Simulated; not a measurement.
Input (CCSD(T)/aug-cc-pV(D+d)Z):
A basis named .json is the Basis Set Exchange file of that set.

Input:
```yaml
crystal:
  periodic: [false, false, false]
  atoms:
    - {symbol: Si, position_ang: [0.21612307, 0.20976238, 0.22258598]}
    - {symbol: F, position_ang: [-0.72085928, -0.74673103, 1.07691475]}
    - {symbol: F, position_ang: [-0.71439787, 1.11947221, -0.68804678]}
    - {symbol: F, position_ang: [1.09906570, -0.69903821, -0.73511283]}
basis:
  gaussian:
    orbitals: aug-cc-pV_D+d_Z.json
magnetization: {spin_polarized: true, initial_magnetization: 1}
correlation: {method: ccsd_t, electrons: outside_noble_gas}
output: {forces: true}
```

Output:

```
Functional definition: HF
integrals: 0.21 GiB planned
975 factors; integrals over basis functions are off by at most 2.0e-4 eV
mean field: 0.44 GiB planned
mean field evaluation 1: about -15981.9804 eV, gradient 2.9e1 eV
mean field evaluation 2: about -15982.0005 eV, gradient 2.9e1 eV
mean field evaluation 4: about -15985.1704 eV, gradient 2.2e0 eV
mean field evaluation 8: about -15985.2457 eV, gradient 2.9e-1 eV
mean field evaluation 16: about -15981.9804 eV, gradient 2.9e1 eV
mean field -15985.24698657 eV, -587.4469915670 hartree, gradient 2.9e-6 eV, S^2 0.751879; 0 other end points of the search recorded, 0 dependent functions left out
8 core orbitals not correlated
reference -15985.24698657 eV, -587.4469915670 hartree; 13, 12 occupied and 80, 81 virtual orbitals, 975 factors
densities: 1.43 GiB planned
second order -18.75326660 eV of doubles, -0.00000000 eV of singles
coupled cluster: 0.91 GiB planned
cycle   1  -18.41751652 eV  change    3.4e-1 eV  update   1.1e-1
cycle   2  -18.81037008 eV  change   -3.9e-1 eV  update   2.9e-2
cycle   3  -18.91096824 eV  change   -1.0e-1 eV  update   1.6e-2
cycle   4  -18.90477765 eV  change    6.2e-3 eV  update   3.6e-3
cycle   5  -18.90077509 eV  change    4.0e-3 eV  update   1.7e-3
cycle   6  -18.90176659 eV  change   -9.9e-4 eV  update   5.7e-4
cycle   7  -18.90201737 eV  change   -2.5e-4 eV  update   2.0e-4
cycle   8  -18.90197939 eV  change    3.8e-5 eV  update   6.6e-5
cycle   9  -18.90199533 eV  change   -1.6e-5 eV  update   2.4e-5
cycle  10  -18.90199839 eV  change   -3.1e-6 eV  update   6.5e-6
cycle  11  -18.90199673 eV  change    1.7e-6 eV  update   2.4e-6
perturbative correction -0.44602786 eV, -0.0163912217 hartree
the calculation of the forces begins
Total energy: -16004.59501117 eV, -588.1580183564 hartree
Atom 0 at     0.216123     0.209762     0.222586 Å, force     0.537708     0.521883     0.553788 eV/Å
Atom 1 at    -0.720859    -0.746731     1.076915 Å, force    -0.519821    -0.530865     0.482442 eV/Å
Atom 2 at    -0.714398     1.119472    -0.688047 Å, force    -0.516206     0.513165    -0.504950 eV/Å
Atom 3 at     1.099066    -0.699038    -0.735113 Å, force     0.498319    -0.504184    -0.531280 eV/Å
Dipole moment:     0.149968     0.145554     0.154452 e Å
```

It need not be the lowest isomer of its formula.
